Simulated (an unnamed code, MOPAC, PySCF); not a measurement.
C2H4 (SMILES C=C) and C2H2 (SMILES C#C) are pulled apart as rigid monomers along the line of their centres of mass, from the B3LYP-D3(BJ)/def2-TZVP minimum. Starting geometry (charge 0, multiplicity 1):
```xyz
10

C     -0.717    -0.188    -0.118
C      0.604    -0.087    -0.162
H     -1.357     0.685    -0.164
H     -1.213    -1.148    -0.036
H      1.243    -0.960    -0.117
H      1.099     0.873    -0.245
C      0.064     0.157     3.616
C      0.107     0.255     4.808
H      0.027     0.069     2.555
H      0.145     0.343     5.867
```

Interaction energies with rigid monomers; basis-set methods are counterpoise corrected unless marked otherwise.

Cores are frozen in the correlated methods. CBS: X⁻³ extrapolation of the correlation energy, Hartree–Fock from the larger set. Rows in STO-3G carry no dispersion term and start afresh at each structure. The state that PM6 reach isn't checked.

The values were computed with the unnamed code (Gaussian basis) for Hartree–Fock, density functionals and correlated methods; MOPAC for PM6 (differences of heats of formation); PySCF for STO-3G rows. Values without a source in brackets are computed.

| C2···H9 (Å) | PM6 (kJ/mol) | HF/STO-3G (no counterpoise) (kJ/mol) | PBE0/def2-TZVPPD (kJ/mol) | SCS-MP2/aug-cc-pVTZ (kJ/mol) | MP2/CBS(aug-cc-pVDZ, aug-cc-pVTZ) + ΔCCSD(T)/aug-cc-pVDZ (kJ/mol) |
|---|---|---|---|---|---|
| 2.51 | -1.7 | 0.4 | -2.5 | -2.3 | -4.1 |
| 2.78 | -2.4 | -1.6 | -4.7 | -5.0 | -6.1 |
| 3.19 | -1.4 | -1.3 | -4.2 | -4.6 | -5.2 |
| 3.87 | -0.6 | -0.6 | -2.3 | -2.6 | -2.7 |
| 4.97 | ? | -0.2 | ? | -0.9 | -1.0 |

Task: Fill in the missing entries.

Result: 
- 4.97, PBE0/def2-TZVPPD (kJ/mol): -0.8
- 4.97, PM6 (kJ/mol): -0.2

The unnamed code is an electronic-structure program.
